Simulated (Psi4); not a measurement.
# AlH (SMILES [AlH]) at M06-2X/def2-QZVPPD (sweep point 7)

Aim: the vertical ionisation energy of AlH at M06-2X/def2-QZVPPD (sweep point 7), from 2 runs. Input form: a Python script.

The calculation is run with Psi4 1.11.

## Step 1: Starting point

AlH has 2 atoms, charge 0, and is taken as a singlet. SMILES: `[AlH]`. Geometry: a GFN2-xTB relaxation, a rough one for these elements and not checked as a minimum.

Bond lengths: Al1–H2 1.613 Å.

## Step 2: A single-point energy at M06-2X/def2-QZVPPD (sweep point 7)

Contents of job.py:

```python
import psi4

psi4.set_memory(1600000000)
psi4.set_num_threads(1)
psi4.set_output_file('run.log', False)

geom = psi4.geometry("""
0 1
Al     0.000000     0.000000     0.000000
H      0.000000     0.000000     1.613470
units angstrom
symmetry c1
""")

psi4.set_options({
    'basis': 'def2-QZVPPD',
    'puream': True,
    'scf_type': 'pk',
    'dft_radial_points': 99,
    'dft_spherical_points': 590,
})

result = psi4.energy("m06-2x")
print(f'm06-2x energy: {result:.10f} Eh')
```

Command:

```console
python job.py
```

run.log (excerpt; [...] marks lines left out):

```text
[...]
  Running in c1 symmetry.
[...]
  Nuclear repulsion =    4.263670064339592
[...]
  Multiplicity = 1
[...]
  Nalpha       = 7
  Nbeta        = 7
[...]
    Number of basis functions: 109
[...]
   @RKS iter   1:  -242.95144460002481   -4.23165e-01   1.91141e-03 DIIS/ADIIS
[...]
   @RKS iter   6:  -242.96560276747081   -8.20995e-08   7.90576e-07 DIIS
[...]
    Orbital Energies [Eh]
    ---------------------
    Doubly Occupied:
       1A    -56.864589     2A     -4.384795     3A     -2.886044
       4A     -2.886044     5A     -2.881958     6A     -0.421446
       7A     -0.245146
[...]
  @RKS Final Energy:  -242.96560276747081
   => Energetics <=
    Nuclear Repulsion Energy =              4.2636700643395917
    One-Electron Energy =                -346.0073341839710679
    Two-Electron Energy =                 107.7639830811207844
    DFT Exchange-Correlation Energy =      -8.9859217289600899
    Empirical Dispersion Energy =           0.0000000000000000
    VV10 Nonlocal Energy =                  0.0000000000000000
    Total Energy =                       -242.9656027674707843
[...]
 Multipole Moments:
 ------------------------------------------------------------------------------------
     Multipole            Electronic (a.u.)      Nuclear  (a.u.)        Total (a.u.)
 ------------------------------------------------------------------------------------
 L = 1.  Multiply by 2.5417464519 to convert [e a0] to [Debye]
 Dipole X            :          0.0000000            0.0000000            0.0000000
 Dipole Y            :          0.0000000            0.0000000            0.0000000
 Dipole Z            :         -1.5550051            1.5119950           -0.0430101
 Magnitude           :                                                    0.0430101
[...]
```

On the terminal:

```text
m06-2x energy: -242.9656027675 Eh
```

Run time: 13 s. Hardware: 1 thread of Intel Xeon Platinum 8488C (Sapphire Rapids), shared host; peak memory 0.6 GiB.

## Step 3: The doublet cation at the same level

Contents of run.py:

```python
import psi4

psi4.set_memory(1600000000)
psi4.set_num_threads(1)
psi4.set_output_file('output.dat', False)

geom = psi4.geometry("""
1 2
Al     0.000000     0.000000     0.000000
H      0.000000     0.000000     1.613470
symmetry c1
""")

psi4.set_options(dict(reference='uks', puream=True, scf_type='pk', dft_radial_points=99, dft_spherical_points=590, maxiter=150))

E, wfn = psi4.energy("m06-2x/def2-QZVPPD", return_wfn=True)
print('E =', round(E, 9))
```

Command:

```console
python run.py
```

output.dat (excerpt; [...] marks lines left out):

```text
[...]
  Running in c1 symmetry.
[...]
  Nuclear repulsion =    4.263670064339592
[...]
  Multiplicity = 2
[...]
  Nalpha       = 7
  Nbeta        = 6
[...]
    Number of basis functions: 109
[...]
   @UKS iter   1:  -242.64499885538504   -1.16719e-01   1.75017e-03 ADIIS/DIIS
[...]
   @UKS iter   9:  -242.66798852104461   -1.34009e-08   2.34525e-07 DIIS
[...]
   @S^2 Observed:                7.587303581E-01
[...]
    Orbital Energies [Eh]
    ---------------------
    Alpha Occupied:
       1A    -57.197872     2A     -4.713316     3A     -3.213223
       4A     -3.213223     5A     -3.212752     6A     -0.721336
       7A     -0.553370
    Alpha Virtual:
       8A     -0.281511     9A     -0.281511    10A     -0.152534
      11A     -0.135055    12A     -0.098207    13A     -0.098207
      14A     -0.092116    15A     -0.092116    16A     -0.091436
      17A     -0.080477    18A     -0.080477    19A     -0.047411
      20A      0.000917    21A      0.000917    22A      0.004558
      23A      0.014348    24A      0.014348    25A      0.070050
[...]
  @UKS Final Energy:  -242.66798852104461
   => Energetics <=
    Nuclear Repulsion Energy =              4.2636700643395917
    One-Electron Energy =                -341.6224124512954177
    Two-Electron Energy =                 103.5540656573392795
    DFT Exchange-Correlation Energy =      -8.8633117914280390
    Empirical Dispersion Energy =           0.0000000000000000
    VV10 Nonlocal Energy =                  0.0000000000000000
    Total Energy =                       -242.6679885210446059
[...]
 Multipole Moments:
 ------------------------------------------------------------------------------------
     Multipole            Electronic (a.u.)      Nuclear  (a.u.)        Total (a.u.)
 ------------------------------------------------------------------------------------
 L = 1.  Multiply by 2.5417464519 to convert [e a0] to [Debye]
 Dipole X            :         -0.0000000            0.0000000           -0.0000000
 Dipole Y            :         -0.0000000            0.0000000           -0.0000000
 Dipole Z            :         -1.7015951            1.5119950           -0.1896001
 Magnitude           :                                                    0.1896001
[...]
```

Standard output:

```text
E = -242.667988521
```

Run time: 20 s. Hardware: 1 thread of Intel Xeon Platinum 8488C (Sapphire Rapids), shared host; peak memory 0.6 GiB.

## Step 4: What came out

Level: M06-2X/def2-QZVPPD (sweep point 7).

```
                                          quantity          value
                         singlet AlH: total energy  -242.96560 Eh
                        singlet AlH: dipole moment         0.11 D
                          singlet AlH: HOMO energy       -6.67 eV
                          singlet AlH: LUMO energy       -1.08 eV
                        singlet AlH: HOMO–LUMO gap        5.59 eV
                      doublet cation: total energy  -242.66799 Eh
doublet cation: HOMO energy (highest over α and β)      -15.06 eV
 doublet cation: LUMO energy (lowest over α and β)      -10.00 eV
                              doublet cation: ⟨S²⟩          0.759
vertical ionisation energy (to the doublet cation)       8.098 eV
```

Removing an electron at fixed nuclei costs 8.10 eV (187 kcal/mol). The negative HOMO energy of the first species, 6.67 eV, lies 1.43 eV below that difference.
